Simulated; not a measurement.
# BNH (quartet): trial inputs and their diagnosis at distance B1–H3 = 2.188 Å

3 inputs are run for BNH (quartet) as typed; the log has to tell whether the result can be used and what must change.

The runs use an electronic-structure code, Gaussian basis; the settings change from run to run.

19 further runs of the same task are left out: 2 for a known fault of the program, 1 for a mislabelled method, 14 that didn't finish, 2 set aside as unsound or not needed.

### Step 1. The system

The geometry derives from a PBE0/def2-TZVP stationary point (not a proven minimum). One bond is set to the value named and the two fragments are kept rigid.

3 atoms, charge 0, spin multiplicity 4.

Atoms are counted from 1 here; the program's logs count them from 0.

Bond lengths: B1–N2 1.503 Å.

### Step 2. Attempt 1

in.yaml reads:

```yaml
crystal:
  periodic: [false, false, false]
  atoms:
    - {symbol: B, position_ang: [0.000000, -0.215653, 0.749651]}
    - {symbol: N, position_ang: [0.000000, 0.057000, -0.728338]}
    - {symbol: H, position_ang: [0.000000, 1.520972, 2.080619]}
basis:
  gaussian: {orbitals: cc-pVDZ}
magnetization: {spin_polarized: false, initial_magnetization: 3}
correlation: {active_space: {window: {electrons: 5, orbitals: 5}, states: [{multiplicity: 4, weights: [0]}]}}
```

Launch:

```bash
$ dft run in.yaml --threads 1 --pin off --events-out ev --progress --plain --max-ram 2393MiB
```

The program printed:

```text
Error: set 0 asks for 1 states and needs as many positive weights; it has [0.0]
```

Wall time 0.03 s (1 thread of Arm Neoverse V1, shared host).

Diagnosis: The run was refused. The list of states asked for (weights, spin or count) can't be met. Cure: mend what the message names.

### Step 3. Attempt 2

in.yaml reads:

```yaml
crystal:
  periodic: [false, false, false]
  atoms:
    - {symbol: B, position_ang: [0.000000, -0.215653, 0.749651]}
    - {symbol: N, position_ang: [0.000000, 0.057000, -0.728338]}
    - {symbol: H, position_ang: [0.000000, 1.520972, 2.080619]}
basis:
  gaussian: {orbitals: aug-cc-pVDZ}
magnetization: {spin_polarized: false, initial_magnetization: 3}
correlation: {method: sc_nevpt2, electrons: all, active_space: {window: {electrons: 5, orbitals: 5}, places: [1, 2]}}
accuracy: high
```

Same command.

The program printed:

```text
Error: invalid value for `correlation.active_space`: name one of window, places and ras
```

Run time: 0.03 s. Hardware: 1 thread of Arm Neoverse V1, shared host.

**Diagnosis.** The run was refused. The active space is defined twice. Cure: keep one definition.

### Step 4. Attempt 3

in.yaml reads:

```yaml
crystal:
  periodic: [false, false, false]
  atoms:
    - {symbol: B, position_ang: [0.000000, -0.215653, 0.749651]}
    - {symbol: N, position_ang: [0.000000, 0.057000, -0.728338]}
    - {symbol: H, position_ang: [0.000000, 1.520972, 2.080619]}
basis:
  gaussian: {orbitals: def2-SVP}
magnetization: {spin_polarized: false, initial_magnetization: 3}
correlation: {method: fic_mrcisd_q, electrons: outside_noble_gas, active_space: {window: {electrons: 5, orbitals: 5}, places: [1, 2]}}
```

The command is unchanged.

The program printed:

```text
Error: invalid value for `correlation.active_space`: name one of window, places and ras
```

It took 0.03 s on 1 thread of Arm Neoverse V1, shared host.

**Diagnosis.** The run was refused. The active space is defined twice. Cure: keep one definition.

### Step 5. How the runs ended

```tsv
attempt	level	ended	cause	time
1	CASSCF(5,5)/cc-pVDZ	refused	the list of states asked for (weights, spin or count) can't be met	0.03 s
2	NEVPT2(5,5)/aug-cc-pVDZ	refused	the active space is defined twice	0.03 s
3	MRCISD+Q(5,5)/def2-SVP	refused	the active space is defined twice	0.03 s
```

3 refused.
